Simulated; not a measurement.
## Nudged elastic band run: CH6BN

Input file:

```yaml
crystal:
  periodic: [false, false, false]
  atoms:
    - { symbol: B, position_ang: [-0.810411, 0.74515, -0.89476] }
    - { symbol: "N", position_ang: [0.122876, 0.491554, 0.111956] }
    - { symbol: C, position_ang: [0.565751, -0.799618, 0.606888] }
    - { symbol: H, position_ang: [-1.343511, -0.196412, -1.455718] }
    - { symbol: H, position_ang: [-1.062668, 1.901458, -1.180629] }
    - { symbol: H, position_ang: [0.56781, 1.285372, 0.581397] }
    - { symbol: H, position_ang: [0.051217, -1.602796, 0.046078] }
    - { symbol: H, position_ang: [1.661854, -0.939021, 0.480737] }
    - { symbol: H, position_ang: [0.335583, -0.931987, 1.68695] }
basis:
  gaussian: { orbitals: def2-SVP }
hamiltonian:
  xc: pbe
neb:
  order_check: false
  images: 6
  f_tol: 0.05
  max_iterations: 60
  climbing: false
  final_atoms:
    - { symbol: B, position_ang: [-0.81013012, 0.74535257, -0.8952778] }
    - { symbol: "N", position_ang: [0.12156282, 0.4910289, 0.11274914] }
    - { symbol: C, position_ang: [0.56587535, -0.79986746, 0.60678436] }
    - { symbol: H, position_ang: [-1.06196504, 1.90199997, -1.17961941] }
    - { symbol: H, position_ang: [-1.34160227, -0.19596217, -1.45823504] }
    - { symbol: H, position_ang: [0.56487589, 1.2846149, 0.58395469] }
    - { symbol: H, position_ang: [0.05011031, -1.60329639, 0.04726103] }
    - { symbol: H, position_ang: [1.6617653, -0.93862065, 0.47787955] }
    - { symbol: H, position_ang: [0.33800875, -0.93154968, 1.68740248] }
  initial_path:
    images:
      - { positions_ang: [[-0.810411, 0.74515, -0.89476], [0.122876, 0.491554, 0.111956], [0.565751, -0.799618, 0.606888], [-1.343511, -0.196412, -1.455718], [-1.062668, 1.901458, -1.180629], [0.56781, 1.285372, 0.581397], [0.051217, -1.602796, 0.046078], [1.661854, -0.939021, 0.480737], [0.335583, -0.931987, 1.68695]] }
      - { positions_ang: [[-0.8158329, 0.74274327, -0.84724286], [0.21858787, 0.52188216, 0.07235002], [0.5741492, -0.79455241, 0.54917026], [-1.47326108, 0.14311892, -1.10084152], [-1.01375872, 1.52412179, -1.40166587], [0.5297532, 1.26811519, 0.65129174], [0.22597015, -1.56503852, -0.09362095], [1.65500405, -0.91669476, 0.61302072], [0.18788922, -0.96999566, 1.54043746]] }
      - { positions_ang: [[-0.8212548, 0.74033654, -0.79972572], [0.31429973, 0.55221032, 0.03274403], [0.58254741, -0.78948681, 0.49145252], [-1.60301116, 0.48264985, -0.74596504], [-0.96484944, 1.14678559, -1.62270274], [0.49169641, 1.25085838, 0.72118648], [0.4007233, -1.52728103, -0.23331989], [1.64815409, -0.89436852, 0.74530443], [0.04019545, -1.00800431, 1.39392493]] }
      - { positions_ang: [[-0.8266767, 0.73792982, -0.75220859], [0.4100116, 0.58253848, -0.00686195], [0.59094561, -0.78442122, 0.43373478], [-1.73276124, 0.82218077, -0.39108855], [-0.91594016, 0.76944938, -1.8437396], [0.45363961, 1.23360156, 0.79108122], [0.57547646, -1.48952355, -0.37301884], [1.64130414, -0.87204228, 0.87758815], [-0.10749833, -1.04601297, 1.24741239]] }
      - { positions_ang: [[-0.82663657, 0.73795876, -0.75228256], [0.409824, 0.58246347, -0.00674865], [0.59096338, -0.78445686, 0.43371998], [-1.69254038, 1.12195391, -0.3516459], [-0.95578791, 0.46981793, -1.88339761], [0.45322045, 1.23349341, 0.7914466], [0.57531836, -1.48959503, -0.37284984], [1.64129147, -0.87198508, 0.87717994], [-0.10715179, -1.04595049, 1.24747703]] }
      - { positions_ang: [[-0.82113442, 0.74042336, -0.79994764], [0.31373694, 0.55198528, 0.03308395], [0.5826007, -0.78959373, 0.49140811], [-1.4823486, 1.38196926, -0.62763707], [-1.0843927, 0.24789123, -1.74167675], [0.49043893, 1.25053391, 0.72228263], [0.40024901, -1.52749548, -0.23281288], [1.64811608, -0.89419694, 0.74407981], [0.04123505, -1.00781689, 1.39411885]] }
      - { positions_ang: [[-0.81563227, 0.74288797, -0.84761272], [0.21764988, 0.52150709, 0.07291654], [0.57423803, -0.79473059, 0.54909623], [-1.27215682, 1.64198461, -0.90362824], [-1.21299748, 0.02596453, -1.5999559], [0.52765741, 1.2675744, 0.65311866], [0.22517966, -1.56539594, -0.09277593], [1.65494069, -0.91640879, 0.61097968], [0.1896219, -0.96968329, 1.54076067]] }
      - { positions_ang: [[-0.81013012, 0.74535257, -0.8952778], [0.12156282, 0.4910289, 0.11274914], [0.56587535, -0.79986746, 0.60678436], [-1.06196504, 1.90199997, -1.17961941], [-1.34160227, -0.19596217, -1.45823504], [0.56487589, 1.2846149, 0.58395469], [0.05011031, -1.60329639, 0.04726103], [1.6617653, -0.93862065, 0.47787955], [0.33800875, -0.93154968, 1.68740248]] }
```

Launched with:

```bash
$ dft run input.yaml --threads 1 --pin off --max-ram 2048MiB --backend cpu --events-out ev --progress --plain --runs-dir out
```

Output, in part (warnings, iteration lines, the closing report on the highest movable image, with atoms numbered from 0):

```
NEB end point (image 0): max|allowed force component| = 3.865e-3 eV/Å (the criterion of neb.relax_end_points is 1.000e-2)
NEB end point (image 7): max|allowed force component| = 2.582e-3 eV/Å (the criterion of neb.relax_end_points is 1.000e-2)
NEB iter   1: max|band force component| = 2.376e1 eV/Å  barrier→ = 7.3502 eV  barrier← = 7.3503 eV  Δτ_max = 0.1984 Å  (203 SCF iters)
NEB iter   2: max|band force component| = 6.428e0 eV/Å  barrier→ = 3.1471 eV  barrier← = 3.1472 eV  Δτ_max = 0.1925 Å  (179 SCF iters)
NEB iter   3: max|band force component| = 3.372e0 eV/Å  barrier→ = 1.6893 eV  barrier← = 1.6893 eV  Δτ_max = 0.1932 Å  (169 SCF iters)
NEB iter   4: max|band force component| = 1.587e0 eV/Å  barrier→ = 1.6115 eV  barrier← = 1.6115 eV  Δτ_max = 0.1946 Å  (169 SCF iters)
NEB iter   5: max|band force component| = 1.133e0 eV/Å  barrier→ = 1.6495 eV  barrier← = 1.6495 eV  Δτ_max = 0.0606 Å  (162 SCF iters)
NEB iter   6: max|band force component| = 8.408e-1 eV/Å  barrier→ = 1.6289 eV  barrier← = 1.6289 eV  Δτ_max = 0.0920 Å  (165 SCF iters)
NEB iter   7: max|band force component| = 2.749e-1 eV/Å  barrier→ = 1.6077 eV  barrier← = 1.6077 eV  Δτ_max = 0.1065 Å  (168 SCF iters)
NEB iter   8: max|band force component| = 2.431e-1 eV/Å  barrier→ = 1.6072 eV  barrier← = 1.6072 eV  Δτ_max = 0.1070 Å  (166 SCF iters)
NEB iter   9: max|band force component| = 2.158e-1 eV/Å  barrier→ = 1.5973 eV  barrier← = 1.5973 eV  Δτ_max = 0.1986 Å  (165 SCF iters)
NEB iter  10: max|band force component| = 4.955e-1 eV/Å  barrier→ = 1.5283 eV  barrier← = 1.5284 eV  Δτ_max = 0.0996 Å  (164 SCF iters)
NEB iter  11: max|band force component| = 4.819e-1 eV/Å  barrier→ = 1.4673 eV  barrier← = 1.4673 eV  Δτ_max = 0.1008 Å  (168 SCF iters)
NEB iter  12: max|band force component| = 7.915e-1 eV/Å  barrier→ = 1.3964 eV  barrier← = 1.3964 eV  Δτ_max = 0.0499 Å  (166 SCF iters)
NEB iter  13: max|band force component| = 2.597e-1 eV/Å  barrier→ = 1.3673 eV  barrier← = 1.3673 eV  Δτ_max = 0.1002 Å  (169 SCF iters)
NEB iter  14: max|band force component| = 2.311e-1 eV/Å  barrier→ = 1.4805 eV  barrier← = 1.4805 eV  Δτ_max = 0.0521 Å  (167 SCF iters)
NEB iter  15: max|band force component| = 8.595e-2 eV/Å  barrier→ = 1.5119 eV  barrier← = 1.5119 eV  Δτ_max = 0.0356 Å  (161 SCF iters)
NEB iter  16: max|band force component| = 4.381e-2 eV/Å  barrier→ = 1.4845 eV  barrier← = 1.4845 eV  Δτ_max = 0.0000 Å  (321 SCF iters)
Total energy: -3293.12894313 eV, -121.0202564970 hartree
Atom 0 at    -0.866161     0.768769    -0.799421 Å, force    -0.016754    -0.020548    -0.004166 eV/Å
Atom 1 at     0.366402     0.466282    -0.099291 Å, force     0.030421    -0.033616    -0.014260 eV/Å
Atom 2 at     0.586385    -0.807179     0.567679 Å, force    -0.100244     0.049304     0.048856 eV/Å
Atom 3 at    -1.967888     0.675011    -0.273103 Å, force    -0.131222    -0.587332    -0.020666 eV/Å
Atom 4 at    -0.831494     1.113207    -1.971824 Å, force     0.040792     0.577752     0.073989 eV/Å
Atom 5 at     0.770706     1.270807     0.391682 Å, force     0.365241     0.010123    -0.396846 eV/Å
Atom 6 at     0.570889    -1.613597    -0.197296 Å, force    -0.041787    -0.036810     0.120950 eV/Å
Atom 7 at     1.605908    -0.831707     1.003195 Å, force    -0.054408     0.014518     0.079345 eV/Å
Atom 8 at    -0.146245    -1.087893     1.361278 Å, force    -0.092038     0.026608     0.112798 eV/Å
Dipole moment:     0.209778    -0.013902     0.262804 e Å
```

It converged. No image climbed, so the highest image needn't sit at the top of the path.

Final band (atoms are numbered from 1 in the order of the input):

```json
{"image": "0", "path coordinate (Å)": "0.00", "energy (eV)": "0.00", "dihedral H4–B1–N2–C3 (°)": "0"}
{"image": "1", "path coordinate (Å)": "0.83", "energy (eV)": "0.05", "dihedral H4–B1–N2–C3 (°)": "-2"}
{"image": "2", "path coordinate (Å)": "1.66", "energy (eV)": "0.09", "dihedral H4–B1–N2–C3 (°)": "-7"}
{"image": "3", "path coordinate (Å)": "2.49", "energy (eV)": "0.40", "dihedral H4–B1–N2–C3 (°)": "31"}
{"image": "4", "path coordinate (Å)": "3.32", "energy (eV)": "1.48", "dihedral H4–B1–N2–C3 (°)": "54"}
{"image": "5", "path coordinate (Å)": "4.15", "energy (eV)": "1.28", "dihedral H4–B1–N2–C3 (°)": "91"}
{"image": "6", "path coordinate (Å)": "4.98", "energy (eV)": "0.36", "dihedral H4–B1–N2–C3 (°)": "137"}
{"image": "7", "path coordinate (Å)": "5.81", "energy (eV)": "0.00", "dihedral H4–B1–N2–C3 (°)": "180"}
```

Run time: 77 s on 1 CPU thread of a shared host.
